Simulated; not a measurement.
C$_{3}$H$_{4}$, charge -1, doublet, at the geometry of the source list (a state made from the parent by changing its charge; the spin is typed, not shown lowest) (a gas-phase anion, which may not be bound at this level). Base run: CCSD(T)/def2-SVP run with an electronic-structure code.

Here is a job for the program.
Input:
```yaml
crystal:
  periodic: [false, false, false]
  atoms:
    - {symbol: C, position_ang: [-0.93900000, -0.09200000, -0.12490000]}
    - {symbol: C, position_ang: [0.48700000, 0.04770000, 0.06480000]}
    - {symbol: C, position_ang: [1.66740000, 0.16340000, 0.22180000]}
    - {symbol: H, position_ang: [-1.14820000, -0.96760000, -0.73910000]}
    - {symbol: H, position_ang: [-1.33630000, 0.79290000, -0.62170000]}
    - {symbol: H, position_ang: [-1.43260000, -0.20900000, 0.83960000]}
    - {symbol: H, position_ang: [2.70170000, 0.26470000, 0.35940000]}
basis:
  gaussian:
    orbitals: def2-SVP
total_charge: -1
magnetization: {spin_polarized: true, initial_magnetization: 1}
correlation: {method: ccsd_t}
```

Variants of this job, named by their change:

```json
[
 {"change": "base", "ΔE vs base (mEh)": "0.000", "MP2 correlation (Eh)": "-0.41077", "CC correlation without the perturbative part (Eh)": "-0.43873", "basis functions": "62", "core-seconds (rough)": "100"},
 {"change": "lower_state_search = off", "ΔE vs base (mEh)": "0.000", "MP2 correlation (Eh)": "-0.41077", "CC correlation without the perturbative part (Eh)": "-0.43873", "basis functions": "62", "core-seconds (rough)": "10"},
 {"change": "electrons = all", "ΔE vs base (mEh)": "?", "MP2 correlation (Eh)": "?", "CC correlation without the perturbative part (Eh)": "?", "basis functions": "62", "core-seconds (rough)": "200"},
 {"change": "method = bccd_t", "ΔE vs base (mEh)": "-0.068", "MP2 correlation (Eh)": "-0.41077", "CC correlation without the perturbative part (Eh)": "-0.43783", "basis functions": "62", "core-seconds (rough)": "100"},
 {"change": "accuracy = high", "ΔE vs base (mEh)": "0.000", "MP2 correlation (Eh)": "-0.41077", "CC correlation without the perturbative part (Eh)": "-0.43873", "basis functions": "62", "core-seconds (rough)": "100"},
 {"change": "diis_vectors = 2", "ΔE vs base (mEh)": "0.000", "MP2 correlation (Eh)": "-0.41077", "CC correlation without the perturbative part (Eh)": "-0.43873", "basis functions": "62", "core-seconds (rough)": "100"},
 {"change": "reference functional = pbe0", "ΔE vs base (mEh)": "2.294", "MP2 correlation (Eh)": "-", "CC correlation without the perturbative part (Eh)": "-0.45662", "basis functions": "62", "core-seconds (rough)": "90"},
 {"change": "fitting = cc-pVTZ-JKFIT (mean field), cc-pVTZ-RIFIT (correlation)", "ΔE vs base (mEh)": "-0.006", "MP2 correlation (Eh)": "-0.41074", "CC correlation without the perturbative part (Eh)": "-0.43872", "basis functions": "62", "core-seconds (rough)": "70"},
 {"change": "method = bccd", "ΔE vs base (mEh)": "?", "MP2 correlation (Eh)": "-0.41077", "CC correlation without the perturbative part (Eh)": "-0.43783", "basis functions": "62", "core-seconds (rough)": "100"}
]
```

### Question
What belongs in the gaps?

### Answer

- electrons = all, ΔE vs base (mEh): -8.817
- electrons = all, MP2 correlation (Eh): -0.42001
- electrons = all, CC correlation without the perturbative part (Eh): -0.44738
- method = bccd, ΔE vs base (mEh): 18.326

A gas-phase anion may not be bound at this level; its values then depend on the basis.
